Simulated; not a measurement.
## Vertical ionisation from total energies

System: dimethylacetylene (C4H6), singlet, geometry from GFN2-xTB. Level: B3LYP/6-31G. Sums are taken with unrounded values, so a last digit can differ.

Total energies at one geometry, open shells unrestricted:

| state | E (Eh) |
|---|---|
| charge +0, multiplicity 1 | -155.94271 |
| charge +1, multiplicity 2 | -155.59873 |
| charge +0, multiplicity 3 | -155.72117 |

Problem. Work out the vertical ionisation energy, the singlet-triplet gap.

Solution. IP = E(+1) - E(0) = 0.34398 Eh × 27.2114 eV/Eh = 9.36 eV. The triplet lies 0.22154 Eh = 6.03 eV above the singlet. All are values of this method in this basis, for the states on which the SCF converged; none is measured.
